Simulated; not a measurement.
Consider the substitution at a C–C bond: `CC(C)(F)C=O` + NH₃ → `CC(N)(F)C=O` + CH₄.

Program: an electronic-structure code. Geometries: PBE0-D4/def2-TZVP. ΔE: electronic, gas phase. CCSD(T)/CBS adds triple-zeta CCSD(T) − MP2 to the extrapolated MP2 energy (def2 sets, frozen cores). This one scheme is used for every species. DFT in def2-TZVPP. B3LYP here is the variant with VWN-RPA as its local correlation; programs differ in this. One conformer a species, not always the lowest.

`CC(C)(F)C=O`:

Cartesian coordinates in Å:
```
C 0.821 1.138 -0.075
C -0.025 -0.085 -0.361
C -1.360 -0.068 0.351
F -0.258 -0.146 -1.735
C 0.745 -1.346 -0.002
O 1.096 -1.608 1.112
H 1.082 1.163 0.984
H 0.264 2.040 -0.331
H 1.741 1.114 -0.661
H -1.200 -0.103 1.429
H -1.961 -0.930 0.059
H -1.904 0.843 0.096
H 0.958 -2.011 -0.866
```

NH₃:

```xyz
4

N    -0.114    0.176   -0.188
H     0.744   -0.238   -0.532
H     0.111    0.649    0.678
H    -0.740   -0.586    0.042
```

`CC(N)(F)C=O`:

Cartesian coordinates in Å:
```
C -1.049 -0.787 -0.103
C 0.215 -0.036 0.258
N 1.230 -0.243 -0.705
F 0.601 -0.441 1.533
C -0.067 1.466 0.305
O 0.094 2.158 1.264
H -0.824 -1.853 -0.188
H -1.799 -0.653 0.677
H -1.447 -0.436 -1.056
H 1.378 -1.225 -0.895
H 2.105 0.183 -0.428
H -0.436 1.866 -0.663
```

CH₄:

Cartesian coordinates in Å:
```
C 0.000 0.000 0.000
H -0.535 -0.833 -0.455
H 0.850 0.272 -0.626
H 0.355 -0.293 0.988
H -0.670 0.854 0.094
```

```csv
level,ΔE (kcal/mol),difference from CCSD(T)/CBS
PBE-D4,0.5,-2.1
r2SCAN-D4,0.7,-1.9
PBE0-D4,1.0,-1.6
B3LYP-D4,0.9,-1.7
ωB97X-V,1.2,-1.4
ωB97M-V,1.4,-1.2
B2PLYP,1.1,-1.5
PBE,0.3,-2.3
r2SCAN,0.6,-2.0
PBE0,0.8,-1.8
B3LYP,0.5,-2.1
HF/def2-TZVPP,1.0,-1.6
MP2/def2-TZVPP,2.2,-0.4
SCS-MP2/def2-TZVPP,2.0,-0.6
CCSD/def2-TZVPP,2.0,-0.6
CCSD(T)/def2-TZVPP,1.9,-0.7
HF/def2-QZVPP,1.1,-1.5
MP2/def2-QZVPP,2.6,0.0
SCS-MP2/def2-QZVPP,2.4,-0.2
HF/CBS(def2),1.1,-1.5
MP2/CBS(def2),2.8,0.2
CCSD/CBS(def2),2.7,0.1
CCSD(T)/CBS,2.6,0
```

Largest T1 diagnostic among the species: 0.013.

In def2-TZVPP, CCSD(T) changes the Hartree–Fock value by +1.0 kcal/mol (the triples alone add −0.0 kcal/mol) and MP2 changes it by +1.2 kcal/mol.

CCSD(T)/CBS has its own doubt, a few kJ/mol and more with outer-core shells, so smaller differences from it don't rank the levels.

Wall-clock times of runs on species here (4 to 13 atoms): B97M-V/def2-TZVPP single point (3 runs), 1 to 7.5 s each on 2 to 4 threads; PBE-D4/def2-TZVPP single point (4 runs), 0.3 to 3.1 s each on 2 to 4 threads; B3LYP-D4/def2-TZVPP single point (4 runs), 0.4 to 5.5 s each on 2 to 4 threads; CCSD(T)/def2-QZVPP single point (2 runs), 4.8 to 10 s each on 2 threads; PBE0-D4/def2-TZVP relaxation (4 runs), 0.85 to 91 s each on 2 to 4 threads; CCSD(T)/def2-TZVPP single point (4 runs), 0.55 s to 5.6 min each on 2 to 4 threads. They ran on various AMD EPYC and Arm Neoverse processors (where recorded). Some hosts were shared, so the times are rough. The program was a development build.
